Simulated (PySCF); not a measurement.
**C3H8O2 (dimethoxymethane): levels of theory compared**

Wanted: a comparison of 6 runs (BLYP/cc-pVDZ, PBE/cc-pVDZ, SVWN5/cc-pVDZ, TPSS/cc-pVDZ, revPBE/cc-pVDZ, CCSD(T)/cc-pVDZ) of C3H8O2 (dimethoxymethane). The job is set up through a Python script.

Program for the calculation: PySCF 2.14.0.

1 further run of the same task is left out (set aside as unsound or not needed).

### Step 1. The structure to begin with

The species is C3H8O2 (13 atoms), meant as a singlet with charge 0. SMILES: `COCOC`. The C3–H10 distance was set to 2.415 Å, away from the relaxed value. At this shape a bond of the SMILES string is far longer than usual.

Bond lengths: C1–O2 1.409 Å, O2–C3 1.392 Å, C3–O4 1.392 Å, O4–C5 1.409 Å, C1–H6 1.090 Å, C1–H7 1.098 Å, C1–H8 1.095 Å, C3–H9 1.098 Å, C5–H11 1.090 Å, C5–H12 1.098 Å, C5–H13 1.095 Å. Some angles: C1–O2–C3 113.2°, O2–C3–O4 113.9°, C3–O4–C5 113.2°, O2–C1–H6 107.2°, O2–C1–H7 110.9°, O2–C1–H8 111.8°, O2–C3–H9 110.9°, O4–C3–H9 105.4°, O4–C5–H11 107.2°, O4–C5–H12 110.9°.

### Step 2. A single-point energy at BLYP/cc-pVDZ (run 1)

File job.py:

```python
from pyscf import gto, dft

mol = gto.Mole()
mol.atom = [
    ('C', (-2.278119, -1.190327, 1.304081)),
    ('O', (-0.991519, -0.656327, 1.093981)),
    ('C', (-0.442319, -1.015827, -0.133119)),
    ('O', (-1.099619, -0.463327, -1.228319)),
    ('C', (-0.957319, 0.935673, -1.313319)),
    ('H', (-2.593319, -0.886427, 2.301881)),
    ('H', (-2.261219, -2.287227, 1.252481)),
    ('H', (-2.997219, -0.817427, 0.567981)),
    ('H', (-0.491919, -2.102427, -0.280219)),
    ('H', (1.856200, -0.280600, -0.049300)),
    ('H', (-1.467919, 1.256273, -2.220919)),
    ('H', (0.101581, 1.219373, -1.378919)),
    ('H', (-1.401319, 1.441573, -0.450219)),
]
mol.spin = 0
mol.max_memory = 1860
mol.basis = 'cc-pvdz'
mol.verbose = 3
mol.build()

ks = dft.RKS(mol)
ks.xc = 'blyp'
ks.grids.level = 5
ks.conv_tol = 1e-10
ks.kernel()
if not ks.converged:
    ks = ks.newton().run(ks.mo_coeff, ks.mo_occ)

etot = ks.e_tot
print(f'total energy: {etot:.8f} hartree')
```

Launch:

```
$ OMP_NUM_THREADS=1 python job.py
```

The log of the run:

```text
converged SCF energy = -269.312262146628
total energy: -269.31226215 hartree
```

Run time: 47 s. Hardware: 1 thread of Intel Xeon at 2.70GHz, shared host; peak memory 0.59 GiB.

### Step 3. A single-point energy at PBE/cc-pVDZ (run 2)

File run.py:

```python
from pyscf import gto, dft

mol = gto.Mole()
mol.atom = '''
C     -2.278119    -1.190327     1.304081
O     -0.991519    -0.656327     1.093981
C     -0.442319    -1.015827    -0.133119
O     -1.099619    -0.463327    -1.228319
C     -0.957319     0.935673    -1.313319
H     -2.593319    -0.886427     2.301881
H     -2.261219    -2.287227     1.252481
H     -2.997219    -0.817427     0.567981
H     -0.491919    -2.102427    -0.280219
H      1.856200    -0.280600    -0.049300
H     -1.467919     1.256273    -2.220919
H      0.101581     1.219373    -1.378919
H     -1.401319     1.441573    -0.450219
'''
mol.max_memory = 1860
mol.spin = 0
mol.basis = 'cc-pvdz'
mol.verbose = 3
mol.build()

ks = dft.RKS(mol, xc='pbe')
ks.conv_tol = 1e-10
ks.grids.level = 5
ks.kernel()
if not ks.converged:
    ks = ks.newton().run(ks.mo_coeff, ks.mo_occ)

energy = ks.e_tot
print(f'total energy: {energy:.8f} hartree')
```

Launch:

```
$ OMP_NUM_THREADS=1 python run.py
```

The log of the run:

```text
converged SCF energy = -269.086507387147
total energy: -269.08650739 hartree
```

Run time: 51 s. Hardware: 1 thread of Intel Xeon at 2.70GHz, shared host; peak memory 0.59 GiB.

Run 3 isn't shown in full; the table further down has it.

### Step 4. A single-point energy at TPSS/cc-pVDZ (run 4)

File calc.py:

```python
from pyscf import gto, dft

mol = gto.M(
    atom='''
C     -2.278119    -1.190327     1.304081
O     -0.991519    -0.656327     1.093981
C     -0.442319    -1.015827    -0.133119
O     -1.099619    -0.463327    -1.228319
C     -0.957319     0.935673    -1.313319
H     -2.593319    -0.886427     2.301881
H     -2.261219    -2.287227     1.252481
H     -2.997219    -0.817427     0.567981
H     -0.491919    -2.102427    -0.280219
H      1.856200    -0.280600    -0.049300
H     -1.467919     1.256273    -2.220919
H      0.101581     1.219373    -1.378919
H     -1.401319     1.441573    -0.450219
''',
    charge=0,
    max_memory=1860,
    verbose=3,
    basis='cc-pvdz',
)

mf = dft.RKS(mol, xc='tpss')
mf.grids.level = 5
mf.conv_tol = 1e-10
mf.kernel()
if not mf.converged:
    mf = mf.newton().run(mf.mo_coeff, mf.mo_occ)

e_final = mf.e_tot
print('E = %.10f Eh' % e_final)
```

Launch:

```
$ OMP_NUM_THREADS=1 python calc.py
```

The log of the run:

```text
converged SCF energy = -269.455934801022
E = -269.4559348010 Eh
```

Wall time 75 s (1 thread of Intel Xeon at 2.70GHz, shared host); peak memory 0.65 GiB.

Run 5 isn't shown in full; the table further down has it.

### Step 5. A single-point energy at CCSD(T)/cc-pVDZ (run 6)

File mol.xyz:

```xyz
13

C     -2.278119    -1.190327     1.304081
O     -0.991519    -0.656327     1.093981
C     -0.442319    -1.015827    -0.133119
O     -1.099619    -0.463327    -1.228319
C     -0.957319     0.935673    -1.313319
H     -2.593319    -0.886427     2.301881
H     -2.261219    -2.287227     1.252481
H     -2.997219    -0.817427     0.567981
H     -0.491919    -2.102427    -0.280219
H      1.856200    -0.280600    -0.049300
H     -1.467919     1.256273    -2.220919
H      0.101581     1.219373    -1.378919
H     -1.401319     1.441573    -0.450219
```

File input.py:

```python
from pyscf import gto, cc

mol = gto.Mole()
mol.atom = 'mol.xyz'
mol.spin = 0
mol.charge = 0
mol.max_memory = 1860
mol.verbose = 3
mol.basis = 'cc-pvdz'
mol.build()

calc0 = mol.RHF()
calc0.conv_tol = 1e-10
calc0.kernel()
if not calc0.converged:
    calc0 = calc0.newton().run(calc0.mo_coeff, calc0.mo_occ)

mycc = cc.CCSD(calc0, frozen=5)
mycc.kernel()
e_t = mycc.ccsd_t()
e_tot = mycc.e_tot + e_t
print(f'total energy: {e_tot:.8f} hartree')
```

Launch:

```
$ OMP_NUM_THREADS=1 python input.py
```

The log of the run:

```text
converged SCF energy = -267.774405456638
E(CCSD) = -268.669262660257  E_corr = -0.8948572036193668
CCSD(T) correction = -0.0353545041131017
total energy: -268.70461716 hartree
```

Run time: 2.1 min. Hardware: 1 thread of Intel Xeon at 2.70GHz, shared host; peak memory 1 GiB.

### Step 6. Overview of the runs

```csv
run,level,integration grid,frozen core orbitals,energy (Eh),dipole moment (D) of the reference,HOMO energy (eV),LUMO energy (eV),wall time
1,BLYP/cc-pVDZ,5,–,-269.312262,2.88,-5.41,-3.18,47 s
2,PBE/cc-pVDZ,5,–,-269.086507,2.80,-5.54,-3.27,51 s
3,SVWN5/cc-pVDZ,5,–,-267.207660,2.62,-5.62,-3.32,27 s
4,TPSS/cc-pVDZ,5,–,-269.455935,3.01,-5.67,-3.27,75 s
5,revPBE/cc-pVDZ,5,–,-269.329772,2.87,-5.50,-3.24,42 s
6,CCSD(T)/cc-pVDZ,–,5,-268.704617,3.52,-8.54,0.86,2.1 min
```

### Step 7. Results

```
                                          quantity          value
                               run 6: total energy  -268.70462 Eh
       run 6: dipole moment (Hartree–Fock density)         3.52 D
        run 6: HOMO energy (Hartree–Fock orbitals)       -8.54 eV
        run 6: LUMO energy (Hartree–Fock orbitals)        0.86 eV
      run 6: HOMO–LUMO gap (Hartree–Fock orbitals)        9.40 eV
run 6: correlation energy (5 core orbitals frozen)     -930.2 mEh
                             run 6: (T) correction     -35.35 mEh
                              run 6: T1 diagnostic          0.025
```

What this shows: Over runs 1, 2, 3, 4, 5 the dipole moment (its size) runs from 2.62 D (SVWN5/cc-pVDZ) to 3.01 D (TPSS/cc-pVDZ). Over runs 1, 2, 3, 4, 5 the HOMO–LUMO gap runs from 2.23 eV (BLYP/cc-pVDZ) to 2.40 eV (TPSS/cc-pVDZ). Totals of different functionals can't be ranked against each other. In runs 1, 2, 3, 4, 5, 6 a closed-shell determinant meets a far-stretched bond, which it describes badly. All runs together took 6.2 min, the longest 2.1 min.
